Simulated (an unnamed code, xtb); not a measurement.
Molecule: CH3O, net charge 0, doublet state. SMILES: [CH2]O

Atoms: C1, O2, H3, H4, H5. Bonds: C1-O2, C1-H4, C1-H5, O2-H3.

Optimised bond lengths (Å) and angles (degrees) at several levels: GFN-FF with xtb; GFN2-xTB with xtb; SVWN5/def2-TZVP with the unnamed code; r2SCAN/def2-TZVP with the unnamed code; B3LYP-D3(BJ)/def2-TZVP with the unnamed code; PBE0/def2-TZVP with the unnamed code; wB97X-V/def2-TZVP with the unnamed code.

```
coordinate  GFN-FF  GFN2-xTB  SVWN5/def2-TZVP  r2SCAN/def2-TZVP  B3LYP-D3(BJ)/def2-TZVP  PBE0/def2-TZVP  wB97X-V/def2-TZVP
----------  ------  --------  ---------------  ----------------  ----------------------  --------------  -----------------
C1-O2        1.285     1.365            1.349             1.367                   1.364           1.357              1.363
C1-H4        1.076     1.074            1.093             1.084                   1.082           1.084              1.085
C1-H5        1.075     1.071            1.089             1.080                   1.079           1.080              1.081
O2-H3        0.986     0.963            0.973             0.963                   0.963           0.960              0.962
O2-C1-H4     123.1     120.0            120.0             119.2                   119.1           119.2              118.8
O2-C1-H5     118.4     114.1            114.3             113.7                   113.7           113.9              113.7
H4-C1-H5     118.5     121.3            122.3             121.8                   121.5           121.2              121.4
C1-O2-H3     111.3     110.1            109.9             109.0                   109.9           109.6              109.5
```
